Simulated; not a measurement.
**H₂ClO (doublet): trial inputs and their diagnosis at distance Cl1–H2 along a hydrogen transfer = 1.189 Å**

2 inputs are run for H₂ClO (doublet) as typed; the log has to tell whether the result can be used and what must change.

Program: an electronic-structure code, Gaussian basis. Level of theory: the settings change from run to run. These are calculated values, not measurements.

### 1 What is computed

The geometry derives from fragments relaxed apart (PBE0/def2-TZVP) and kept rigid, so it is no stationary point. A hydrogen atom is moved between rigid fragments.

4 atoms, charge 0, spin multiplicity 2.

Atoms are counted from 1 here; the program's logs count them from 0.

Bond lengths: Cl1–H2 1.189 Å, O3–H4 0.973 Å.

Coordinates:

```
Cl   -0.83700    0.01772    0.00000
H     0.35200    0.01772    0.00000
O     1.70900    0.01772    0.00000
H     1.96086   -0.92223    0.00000
```

### 2 Try 1

in.yaml reads:

```yaml
crystal:
  periodic: [false, false, false]
  atoms:
    - {symbol: Cl, position_ang: [-0.837001, 0.017719, 0.000000]}
    - {symbol: H, position_ang: [0.351999, 0.017719, 0.000000]}
    - {symbol: O, position_ang: [1.708999, 0.017719, 0.000000]}
    - {symbol: H, position_ang: [1.960858, -0.922231, 0.000000]}
basis:
  gaussian: {orbitals: STO-3G}
magnetization: {spin_polarized: false, initial_magnetization: 1}
hamiltonian: {xc: pbe}
correlation: {active_space: {window: {electrons: 3, orbitals: 3}}}
```

Launch:

```bash
dft run in.yaml --threads 1 --pin off --events-out ev --progress --plain --max-ram 2393MiB
```

Log:

```text
Error: invalid value for `correlation.active_space`: it starts from restricted Hartree–Fock orbitals; set hamiltonian.xc: hf without magnetization.spin_polarized
```

Wall time 0.03 s (1 thread of Arm Neoverse V2, shared host).

What is wrong: The run was refused. An active space is asked on a functional's orbitals. To mend it, start from Hartree-Fock.

### 3 Try 2

in.yaml reads:

```yaml
crystal:
  periodic: [false, false, false]
  atoms:
    - {symbol: Cl, position_ang: [-0.837001, 0.017719, 0.000000]}
    - {symbol: H, position_ang: [0.351999, 0.017719, 0.000000]}
    - {symbol: O, position_ang: [1.708999, 0.017719, 0.000000]}
    - {symbol: H, position_ang: [1.960858, -0.922231, 0.000000]}
basis:
  gaussian: {orbitals: cc-pVDZ}
magnetization: {spin_polarized: false, initial_magnetization: 1}
correlation: {method: sc_nevpt2, electrons: outside_noble_gas, active_space: {window: {electrons: 3, orbitals: 3}, states: [{multiplicity: 3, weights: [-1, 1]}]}}
accuracy: high
```

Same command.

Log:

```text
Error: set 0 asks for 2 states and needs as many positive weights; it has [-1.0, 1.0]
```

Wall time 0.03 s (1 thread of Arm Neoverse V2, shared host).

Diagnosis: The run was refused. The states' weights or spin are impossible. To mend it, give positive weights and a multiplicity that fits.

### 4 How the runs ended

```csv
try,level,ended,cause,time
1,"CASSCF(3,3)/STO-3G",refused,an active space is asked on a functional's orbitals,0.03 s
2,"NEVPT2(3,3)/cc-pVDZ",refused,the states' weights or spin are impossible,0.03 s
```

2 refused.
